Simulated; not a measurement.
**What a trial cell of Ba₂As relaxes into**

Theory: DFT PBE, scalar-relativistic, plane waves, PAW.

The start puts Ba₂As on the anti-fluorite structure type (Fm-3m, No. 225), with As in place of Ca, Ba in place of F, at a guessed volume.

Input of the last, converged step (default PAW datasets):

```yaml
crystal:
  lattice:
    - [0.0, 3.9318561535, 3.9318561535]
    - [3.9318561535, 0.0, 3.9318561535]
    - [3.9318561535, 3.9318561535, 0.0]
  atoms:
    - { symbol: Ba, position: [0.25, 0.25, 0.25] }
    - { symbol: Ba, position: [0.75, 0.75, 0.75] }
    - { symbol: As, position: [0.0, 0.0, 0.0] }
basis:
  ecutwfc: 420
kpoints:
  mp_grid: { grid: [10, 10, 10] }
hamiltonian:
  xc: pbe
scf:
  occupations: { method: gaussian, width: 0.1 }
output:
  forces: true
  stress: true
  eigenvalues: true
  write_density: true
  write_potential: true
  elf: true
  volumetric_format: npy
relax:
  adjacent_minimum: "off"
  f_tol: 0.01
  max_steps: 80
  cell: { stress_tol: 0.05 }
```

Launched as:

```bash
dft run input.yaml --threads 1 --pin off --max-ram 2560MiB --backend cpu --events-out ev --progress --plain --runs-dir out
```

Time: 14 s on 1 thread of Arm Neoverse V2, with other jobs on the host, peak memory 0.45 GiB.

The program printed at the end:

```
SCF converged after 5 iterations
Free energy (F): -16757.910261 eV
Harris-Foulkes:  -16757.910261 eV  (|F-HF|=3.64e-12)
Internal energy: -16757.899270 eV  (E = F + TS)
E sigma→0 (E₀):  -16757.904765 eV
Entropy (-TS):   -0.010992 eV (-3.664 meV/atom)
Fermi energy:    8.281300 eV
--- Per-component energies (eV) ---
  E_band       = -375.623328
  E_kinetic    = 440.281423
  E_local      = -2961.077880  (includes V_loc(G=0)·N_el)
  E_nonlocal   = -556.463303
  E_hartree    = 1446.405706
  E_xc         = -415.684149
  E_vxc        = -351.037124  (∫ρ·V_xc dr)
  E_paw        = -12287.214990  (= ΣΔE_a)
  E_vpaw       = 159.862391  (= ΣTr[D̂ρ^β])
  E_aug_tail   = 0.000004  (compensation charges beyond the density's cutoff)
  E_ewald      = -2424.146080
  E_smearing   = -0.010992  (= −TS)
  E_closure    =  0.000000  (closes the sum)
  Σ components = -16757.910261   (vs F -16757.910261, Δ=0.00e0)
--- Forces (eV/Å), atoms counted from 1 ---
  atom   1  Ba     0.00000000     0.00000000     0.00000000
  atom   2  Ba     0.00000000     0.00000000     0.00000000
  atom   3  As     0.00000000     0.00000000     0.00000000
  max |Σ_I F_I| component: 3.70e-17 eV/Å
--- Stress (GPa, compression-positive) ---
        0.018781       0.000000       0.000000
        0.000000       0.018781       0.000000
        0.000000       0.000000       0.018781
  P = ⅓ Tr σ = 0.0188 GPa (0.188 kbar)
--- Relaxed structure (1 steps of the walk, 1 accepted, 1 SCFs on fresh bases) ---
  F+E_penalty+E_count = -16757.91026116 eV   max|allowed force component| = 1.234e-17 eV/Å   (the final SCF, on the basis selected at the relaxed cell)
  cell:  # Å, volume = 121.5690 Å³
    - [0.0, 3.931856, 3.931856]
    - [3.931856, 0.0, 3.931856]
    - [3.931856, 3.931856, 0.0]
  atoms:
    - { symbol: Ba, position: [0.25, 0.25, 0.25] }
    - { symbol: Ba, position: [0.75, 0.75, 0.75] }
    - { symbol: As, position: [0.0, 0.0, 0.0] }
```

Total energies depend on the potentials used, so only differences within one code and one set of settings carry meaning.

The result has space group Fm-3m (No. 225). Around Ba lie 4 As at 3.41 Å and 6 Ba at 3.93 Å; As is coordinated by 8 Ba at 3.41 Å.

Against the elements it lies at -0.90 eV/atom. Energies over the elements count from the elements' standard structures at the same level, with no empirical corrections.

The k mesh leaves about 4 meV/atom of noise in metals.

A later test with randomly moved atoms came back to it.